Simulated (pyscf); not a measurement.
Single points on ωB97X-D3(BJ)/def2-SVP structures (PySCF, gas phase).

Question: How much does it cost (ΔH, 298 K, ωB97M-D3(BJ)/def2-TZVP) to split `[F][C]([F])([O][Si]([F])([F])[F])[Si]([F])([F])[F]` at its C–F bond into F• + F–C•(O–Si(F)(F)–F)–Si(F)(F)–F?

Answer: C–F to F• + F–C•(O–Si(F)(F)–F)–Si(F)(F)–F: 471.1 kJ/mol. The 7 functionals that were run give +456.3 (B3LYP-D3(BJ)) to +482.9 kJ/mol (PBE). Other isomers of F–C•(O–Si(F)(F)–F)–Si(F)(F)–F were not searched in full and may lie lower. Left out: the spin-orbit lowering of F.
